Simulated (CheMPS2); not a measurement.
**SiH2F2 (SMILES F[SiH2]F): DMRG/ANO-RCC-MB**

Aim: the vertical ionisation energy of SiH2F2 at DMRG/ANO-RCC-MB, from 2 runs. 

The results are computed with CheMPS2 1.8.12.

3 further runs of the same task are left out: 2 that didn't finish, 1 set aside as unsound or not needed. Runs told in other sessions of the task aren't counted.

**1. The molecule**

SiH2F2 has 5 atoms, charge 0, and is taken as a singlet. SMILES: `F[SiH2]F`. Geometry: relaxed at GFN2-xTB.

Bond lengths: F1–Si2 1.594 Å, Si2–F3 1.594 Å, Si2–H4 1.443 Å, Si2–H5 1.443 Å. Angles: F1–Si2–F3 102.9°, F1–Si2–H4 107.9°, F1–Si2–H5 108.0°, F3–Si2–H4 108.0°, F3–Si2–H5 107.9°, H4–Si2–H5 120.7°.

**2. A single-point energy at DMRG/ANO-RCC-MB**

File integrals.py:

```python
import numpy as np
from pyscf import ao2mo, cc, dft, gto, lo, mcscf, mp, scf
from pyscf.tools import fcidump

geom = """
F     -1.046560     0.523250     0.981220
Si    -0.010700    -0.001170    -0.111060
F      1.215730    -0.505410     0.773130
H     -0.593670    -1.150140    -0.760570
H      0.435200     1.133470    -0.882720
"""
mol = gto.M(
    atom=geom,
    basis="ano-rcc-mb",
    verbose=3,
)
print("basis functions = %d" % (mol.nao))
mf = scf.RHF(mol)
mf.conv_tol = 1e-10
mf.max_cycle = 200
mf.kernel()
if not mf.converged:
    mf = mf.newton().run(mf.mo_coeff, mf.mo_occ)
print("E(SCF) = %.10f" % (mf.e_tot))
# MP2, CCSD and CCSD(T) with the same frozen core
ref = mf
pt = mp.MP2(ref, frozen=7).run()
mycc = cc.CCSD(ref, frozen=7)
mycc.max_cycle = 150
mycc.kernel()
print(f"MP2 total energy = {pt.e_tot:.10f}")
if mycc.converged:
    print("E(CCSD) = %.10f" % (mycc.e_tot))
    print("CCSD(T) total energy = %.10f" % (mycc.e_tot + mycc.ccsd_t()))
    print(f"T1 = {mycc.get_t1_diagnostic():.4f}")
# a few density functionals on the same geometry and basis
ks = dft.RKS(mol, xc="pbe").set(conv_tol=1e-9, verbose=3).run()
if ks.converged:
    print(f"E(PBE) = {ks.e_tot:.8f}")
ks = dft.RKS(mol, xc="tpssh").set(conv_tol=1e-9, verbose=3).run()
if ks.converged:
    print(f"E(TPSSh) = {ks.e_tot:.8f}")
ks = dft.RKS(mol, xc="hse06").set(conv_tol=1e-9, verbose=3).run()
if ks.converged:
    print(f"E(HSE06) = {ks.e_tot:.8f}")
ks = dft.RKS(mol, xc="pbe0").set(conv_tol=1e-9, verbose=3).run()
if ks.converged:
    print(f"E(PBE0) = {ks.e_tot:.8f}")
ks = dft.RKS(mol, xc="wb97x").set(conv_tol=1e-9, verbose=3).run()
if ks.converged:
    print(f"E(wB97X) = {ks.e_tot:.8f}")
# split localisation
mo = mf.mo_coeff.copy()
for a, b in ((7, 17), (17, 21)):
    if b - a > 1:
        mo[:, a:b] = lo.Boys(mol, mo[:, a:b]).kernel()
mf.mo_coeff = mo
# write the integrals of the correlated orbitals
cas = mcscf.CASCI(mf, 14, 20)
h1, ecore = cas.get_h1eff()
fcidump.from_integrals("FCIDUMP", h1, cas.get_h2eff(), 14, 20, nuc=ecore, ms=0)
# exact diagonalisation in the same space
ci = mcscf.CASCI(mf, 14, (10, 10))
ci.fix_spin_(ss=0)
ci.fcisolver.conv_tol = 1e-10
ci.fcisolver.max_cycle = 200
ci.kernel()
print("FCI energy = %.10f" % (ci.e_tot))
```

File dmrg.input:

```
FCIDUMP = FCIDUMP
GROUP = 0
MULTIPLICITY = 1
NELECTRONS = 20
IRREP = 0
EXCITATION = 0
SWEEP_STATES = 50, 100, 200, 200
SWEEP_ENERGY_CONV = 1e-04, 1e-04, 1e-04, 1e-06
SWEEP_MAX_SWEEPS = 2, 2, 4, 6
SWEEP_NOISE_PREFAC = 0.05, 0.05, 0.005, 0.0
SWEEP_DVDSON_RTOL = 3e-05, 3e-05, 3e-05, 3e-06
NOCC = 0
NACT = 14
NVIR = 0
MOLCAS_FIEDLER = TRUE
PRINT_CORR = TRUE
TMP_FOLDER = .
```

On the command line:

```console
$ python integrals.py && chemps2 --file=dmrg.input
```

Output:

```text
$ python integrals.py
basis functions = 21
converged SCF energy = -488.72590355085
E(SCF) = -488.7259035508
E(RMP2) = -488.782468066535  E_corr = -0.056564515685653
E(SCS-RMP2) = -488.786561188352  E_corr = -0.0606576375021019
E(CCSD) = -488.7964806751289  E_corr = -0.07057712427916372
MP2 total energy = -488.7824680665
E(CCSD) = -488.7964806751
CCSD(T) correction = -0.00357141536185437
CCSD(T) total energy = -488.8000520905
T1 = 0.0103
converged SCF energy = -489.836425329587
E(PBE) = -489.83642533
converged SCF energy = -490.182025147267
E(TPSSh) = -490.18202515
converged SCF energy = -489.88865616824
E(HSE06) = -489.88865617
converged SCF energy = -489.852383087799
E(PBE0) = -489.85238309
converged SCF energy = -490.119161281728
E(wB97X) = -490.11916128
CASCI E = -488.800475205525  E(CI) = -90.9853390031429  S^2 = 0.0000000
FCI energy = -488.8004752055

$ chemps2 --file=dmrg.input

Running chemps2 version 1.8.12 () with the following options:

   FCIDUMP            = FCIDUMP
   GROUP              = c1
   MULTIPLICITY       = 1
   NELECTRONS         = 20
   IRREP              = A
   EXCITATION         = 0
   SWEEP_STATES       = [ 50 ; 100 ; 200 ; 200 ]
   SWEEP_ENERGY_CONV  = [ 0.0001 ; 0.0001 ; 0.0001 ; 1e-06 ]
   SWEEP_MAX_SWEEPS   = [ 2 ; 2 ; 4 ; 6 ]
   SWEEP_NOISE_PREFAC = [ 0.05 ; 0.05 ; 0.005 ; 0 ]
   SWEEP_DVDSON_RTOL  = [ 3e-05 ; 3e-05 ; 3e-05 ; 3e-06 ]
   NOCC               = [ 0 ]
   NACT               = [ 14 ]
   NVIR               = [ 0 ]
   MOLCAS_2RDM        =
   MOLCAS_3RDM        =
   MOLCAS_F4RDM       =
   MOLCAS_FOCK        =
   MOLCAS_FIEDLER     = TRUE
   MOLCAS_MPS         = FALSE
   MOLCAS_STATE_AVG   = FALSE
   PRINT_CORR         = TRUE
   TMP_FOLDER         = .

CheMPS2::Hamiltonian : Reading FCIDUMP file FCIDUMP
CheMPS2::Hamiltonian : Finished reading FCIDUMP file FCIDUMP
   EdmistonRuedenberg::FiedlerGlobal : Cost function at start = 165.130578060667
   EdmistonRuedenberg::FiedlerGlobal : Cost function at end   = 37.2921153918963
   EdmistonRuedenberg::FiedlerGlobal : Reordering = [ 6, 5, 7, 1, 10, 13, 8, 2, 12, 11, 0, 4, 9, 3 ].

   CheMPS2: a spin-adapted implementation of DMRG for ab initio quantum chemistry

   Stats: nIt(DAVIDSON) = 12
Energy at sites (12, 13) is -479.940728721988
   Stats: nIt(DAVIDSON) = 28
Energy at sites (11, 12) is -483.561999450086
   Stats: nIt(DAVIDSON) = 44
Energy at sites (10, 11) is -485.674247818169
   Stats: nIt(DAVIDSON) = 87
Energy at sites (9, 10) is -486.206016631809
   Stats: nIt(DAVIDSON) = 22
Energy at sites (8, 9) is -487.137021442961
   Stats: nIt(DAVIDSON) = 23
Energy at sites (7, 8) is -487.157487221531
   Stats: nIt(DAVIDSON) = 32
Energy at sites (6, 7) is -487.466793576949
   Stats: nIt(DAVIDSON) = 17
Energy at sites (5, 6) is -488.39357115651
   Stats: nIt(DAVIDSON) = 10
Energy at sites (4, 5) is -488.753469584022
   Stats: nIt(DAVIDSON) = 9
Energy at sites (3, 4) is -488.76419537514
   Stats: nIt(DAVIDSON) = 6
Energy at sites (2, 3) is -488.763830423898
   Stats: nIt(DAVIDSON) = 1
Energy at sites (1, 2) is -488.763830423898
******************************************************************
***  Information on left sweep 0 of instruction 0:
***     Elapsed wall time        = 7.852079 seconds
***     Minimum energy           = -488.76419537514
***     Maximum discarded weight = 0
******************************************************************
   Stats: nIt(DAVIDSON) = 1
Energy at sites (0, 1) is -488.763830423898
   Stats: nIt(DAVIDSON) = 1
Energy at sites (1, 2) is -488.763830423898
   Stats: nIt(DAVIDSON) = 1
Energy at sites (2, 3) is -488.763830423898
   Stats: nIt(DAVIDSON) = 8
Energy at sites (3, 4) is -488.764195375238
   Stats: nIt(DAVIDSON) = 7
Energy at sites (4, 5) is -488.76530465478
   Stats: nIt(DAVIDSON) = 7
Energy at sites (5, 6) is -488.765528912927
   Stats: nIt(DAVIDSON) = 8
Energy at sites (6, 7) is -488.770480598879
   Stats: nIt(DAVIDSON) = 7
Energy at sites (7, 8) is -488.771994300017
   Stats: nIt(DAVIDSON) = 8
Energy at sites (8, 9) is -488.779162042807
   Stats: nIt(DAVIDSON) = 10
Energy at sites (9, 10) is -488.794459472897
   Stats: nIt(DAVIDSON) = 3
Energy at sites (10, 11) is -488.794458995436
   Stats: nIt(DAVIDSON) = 1
Energy at sites (11, 12) is -488.794458995436
******************************************************************
***  Information on right sweep 0 of instruction 0:
***     Elapsed wall time        = 1.813004 seconds
***     Minimum energy           = -488.794459472897
***     Maximum discarded weight = 2.81520500289954e-06
***     Energy difference with respect to previous leftright sweep = 488.794458995436
******************************************************************
[... 12 site updates ...]
******************************************************************
***  Information on left sweep 1 of instruction 0:
***     Elapsed wall time        = 1.45626 seconds
***     Minimum energy           = -488.7999620935
***     Maximum discarded weight = 3.71862125572685e-05
******************************************************************
[... 12 site updates ...]
******************************************************************
***  Information on right sweep 1 of instruction 0:
***     Elapsed wall time        = 1.077909 seconds
***     Minimum energy           = -488.800089460585
***     Maximum discarded weight = 4.08942788872453e-05
***     Energy difference with respect to previous leftright sweep = 0.00557294062838309
******************************************************************
***  Information on completed instruction 0:
***     The reduced virtual dimension DSU(2)               = 50
***     The total number of reduced MPS variables          = 8262
***     Minimum energy encountered during all instructions = -488.800089460585
***     Minimum energy encountered during the last sweep   = -488.800089460585
***     Maximum discarded weight during the last sweep     = 4.08942788872453e-05
******************************************************************
[... 12 site updates ...]
******************************************************************
***  Information on left sweep 0 of instruction 1:
***     Elapsed wall time        = 1.709624 seconds
***     Minimum energy           = -488.800361452791
***     Maximum discarded weight = 2.31894004235778e-06
******************************************************************
[... 12 site updates ...]
******************************************************************
***  Information on right sweep 0 of instruction 1:
***     Elapsed wall time        = 2.048753 seconds
***     Minimum energy           = -488.800415179631
***     Maximum discarded weight = 9.45659491718146e-06
***     Energy difference with respect to previous leftright sweep = 0.000380032527914409
******************************************************************
[... 12 site updates ...]
******************************************************************
***  Information on left sweep 1 of instruction 1:
***     Elapsed wall time        = 1.858393 seconds
***     Minimum energy           = -488.800439451594
***     Maximum discarded weight = 1.00141626858294e-05
******************************************************************
[... 12 site updates ...]
******************************************************************
***  Information on right sweep 1 of instruction 1:
***     Elapsed wall time        = 1.802968 seconds
***     Minimum energy           = -488.800441849649
***     Maximum discarded weight = 1.03071137549278e-05
***     Energy difference with respect to previous leftright sweep = 3.45447409699773e-06
******************************************************************
***  Information on completed instruction 1:
***     The reduced virtual dimension DSU(2)               = 100
***     The total number of reduced MPS variables          = 26321
***     Minimum energy encountered during all instructions = -488.800441849649
***     Minimum energy encountered during the last sweep   = -488.800441849649
***     Maximum discarded weight during the last sweep     = 1.03071137549278e-05
******************************************************************
[... 12 site updates ...]
******************************************************************
***  Information on left sweep 0 of instruction 2:
***     Elapsed wall time        = 3.153544 seconds
***     Minimum energy           = -488.800467981185
***     Maximum discarded weight = 2.45538759707424e-07
******************************************************************
[... 12 site updates ...]
******************************************************************
***  Information on right sweep 0 of instruction 2:
***     Elapsed wall time        = 3.661713 seconds
***     Minimum energy           = -488.800472221643
***     Maximum discarded weight = 6.9714915026134e-07
***     Energy difference with respect to previous leftright sweep = 5.6125159289877e-05
******************************************************************
***  Information on completed instruction 2:
***     The reduced virtual dimension DSU(2)               = 200
***     The total number of reduced MPS variables          = 78191
***     Minimum energy encountered during all instructions = -488.800472221643
***     Minimum energy encountered during the last sweep   = -488.800472221643
***     Maximum discarded weight during the last sweep     = 6.9714915026134e-07
******************************************************************
[... 12 site updates ...]
******************************************************************
***  Information on left sweep 0 of instruction 3:
***     Elapsed wall time        = 4.801488 seconds
***     Minimum energy           = -488.800473918706
***     Maximum discarded weight = 7.37561719914824e-07
******************************************************************
[... 12 site updates ...]
******************************************************************
***  Information on right sweep 0 of instruction 3:
***     Elapsed wall time        = 4.640989 seconds
***     Minimum energy           = -488.800473989864
***     Maximum discarded weight = 7.38152885999845e-07
***     Energy difference with respect to previous leftright sweep = 1.05176241049776e-07
******************************************************************
***  Information on completed instruction 3:
***     The reduced virtual dimension DSU(2)               = 200
***     The total number of reduced MPS variables          = 78423
***     Minimum energy encountered during all instructions = -488.800473989864
***     Minimum energy encountered during the last sweep   = -488.800473989864
***     Maximum discarded weight during the last sweep     = 7.38152885999845e-07
******************************************************************
********************************************
***  2-RDM and Correlations calculation  ***
********************************************
   N(N-1)                     = 380
   Double trace of DMRG 2-RDM = 380.000000000001
   Econst + 0.5 * trace(2DM-A * Ham) = -488.800471653403
   NOON of irrep A = [ 1.99978820810357 , 1.999706374074 , 1.99654392898295 , 1.99538592760806 , 1.99499596525727 , 1.99274970460843 , 1.99023581785334 , 1.97902304862201 , 1.9739428030846 , 1.97225770434734 , 0.0353332794554184 , 0.0239430972057147 , 0.0230594520042061 , 0.0230346887931439 ].
   Single-orbital entropies (Hamiltonian index order is used!) = [ 0.0798171901427085 , 0.0798649094842101 , 0.0806274807689804 , 0.0291527518356306 , 0.0353250175992384 , 0.0292550671133625 , 0.0291627180159537 , 0.0353268634444086 , 0.0806337871686131 , 0.0292681576870336 , 0.119095881801584 , 0.119047182258527 , 0.106803331484787 , 0.106789054986022 ].
   Idistance(0) = 0.780659445463052
   Idistance(1) = 2.37867933879108
   Idistance(2) = 11.3014203575323
***************************************************
***  Timing information 2-RDM and Correlations  ***
***************************************************
***     Elapsed wall time        = 1.276183 seconds
***************************************************
--------------------------------------------------------
Spin correlation function = 4 * ( < S_i^z S_j^z > - < S_i^z > * < S_j^z > )
Hamiltonian index order is used!

   Columns 1 to 8

    0.007365   -0.000067   -0.000351   -0.000438   -0.000526   -0.000038   -0.000038   -0.000176
   -0.000067    0.007368   -0.000350   -0.000038   -0.000176   -0.000440   -0.000438   -0.000526
   -0.000351   -0.000350    0.003432   -0.000230   -0.000013   -0.000229   -0.000043   -0.000013
[... 10 lines of this table left out ...]
   -0.000188   -0.000190    0.000026   -0.001560   -0.000047   -0.001560   -0.000363   -0.000045

   Columns 9 to 14

   -0.000350   -0.000439    0.000417   -0.004980   -0.000191   -0.000188
   -0.000351   -0.000038   -0.004982    0.000417   -0.000188   -0.000190
   -0.000854   -0.000043   -0.000508   -0.000508   -0.000315    0.000026
[... 10 lines of this table left out ...]
   -0.000315   -0.000359   -0.000897   -0.000896   -0.001090    0.007483

--------------------------------------------------------
Spin-flip correlation function = < S_i^+ S_j^- > + < S_i^- S_j^+ >
Hamiltonian index order is used!

   Columns 1 to 8

    0.007365   -0.000067   -0.000351   -0.000438   -0.000526   -0.000038   -0.000038   -0.000176
   -0.000067    0.007368   -0.000350   -0.000038   -0.000176   -0.000440   -0.000438   -0.000526
   -0.000351   -0.000350    0.003432   -0.000230   -0.000013   -0.000229   -0.000043   -0.000013
[... 10 lines of this table left out ...]
   -0.000188   -0.000190    0.000026   -0.001560   -0.000047   -0.001560   -0.000363   -0.000045

   Columns 9 to 14

   -0.000350   -0.000439    0.000417   -0.004980   -0.000191   -0.000188
   -0.000351   -0.000038   -0.004982    0.000417   -0.000188   -0.000190
   -0.000854   -0.000043   -0.000508   -0.000508   -0.000315    0.000026
[... 10 lines of this table left out ...]
   -0.000315   -0.000359   -0.000897   -0.000896   -0.001090    0.007483

--------------------------------------------------------
Density correlation function = < n_i n_j > - < n_i > * < n_j >
Hamiltonian index order is used!

   Columns 1 to 8

    0.026888    0.000151    0.000431    0.001847    0.002198    0.000053    0.000052    0.000136
    0.000151    0.026913    0.000431    0.000052    0.000137    0.001855    0.001848    0.002199
    0.000431    0.000431    0.042357    0.000256    0.000220    0.000256    0.000208    0.000220
[... 10 lines of this table left out ...]
   -0.003026   -0.003033   -0.038389   -0.002568   -0.000592   -0.002568   -0.000902   -0.000590

   Columns 9 to 14

    0.000431    0.001856   -0.003604   -0.024379   -0.003034   -0.003026
    0.000432    0.000053   -0.024405   -0.003605   -0.003028   -0.003033
    0.001061    0.000209   -0.002310   -0.002310   -0.002639   -0.038389
[... 10 lines of this table left out ...]
   -0.002639   -0.000899    0.002707    0.002704    0.001712    0.048083

--------------------------------------------------------
Singlet diradical correlation function = < d_i,up d_j,down > + < d_i,down d_j,up > - < d_i,up > * < d_j,down > - < d_i,down > * < d_j,up >
Hamiltonian index order is used!

   Columns 1 to 8

   -0.000027    0.000115    0.000406    0.001098    0.001307    0.000050    0.000050    0.000172
    0.000115   -0.000027    0.000406    0.000050    0.000172    0.001103    0.001099    0.001308
    0.000406    0.000406   -0.000006    0.000256    0.000114    0.000256    0.000126    0.000114
[... 10 lines of this table left out ...]
    0.000898    0.000900    0.000203    0.001635    0.000294    0.001635    0.000529    0.000292

   Columns 9 to 14

    0.000406    0.001103    0.001357    0.005178    0.000900    0.000898
    0.000407    0.000050    0.005180    0.001357    0.000898    0.000900
    0.000953    0.000125    0.000705    0.000706    0.000442    0.000203
[... 10 lines of this table left out ...]
    0.000442    0.000526    0.001724    0.001722    0.001410   -0.000028

--------------------------------------------------------
Two-orbital mutual information = 0.5 * ( s1(i) + s1(j) - s2(i,j) ) * ( 1 - delta(i,j) )
Hamiltonian index order is used!

   Columns 1 to 8

    0           0.000234    0.001175    0.003615    0.004500    0.000112    0.000104    0.000687
    0.000234    0           0.001058    0.000104    0.000688    0.003643    0.003617    0.004502
    0.001175    0.001058    0           0.000809    0.000248    0.000790    0.000316    0.000259
[... 10 lines of this table left out ...]
    0.003097    0.003134    0.051217    0.005211    0.000628    0.005210    0.001223    0.000620

   Columns 9 to 14

    0.001057    0.003643    0.004892    0.040145    0.003135    0.003097
    0.001176    0.000112    0.040180    0.004893    0.003099    0.003134
    0.003286    0.000297    0.002358    0.002346    0.002024    0.051217
[... 10 lines of this table left out ...]
    0.002024    0.001187    0.004035    0.004055    0.003977    0

--------------------------------------------------------
```

Run time: 1.8 min. Hardware: 1 thread of Arm Neoverse V1, shared host; peak memory 0.35 GiB.

(Continued in part 2 of 2.)
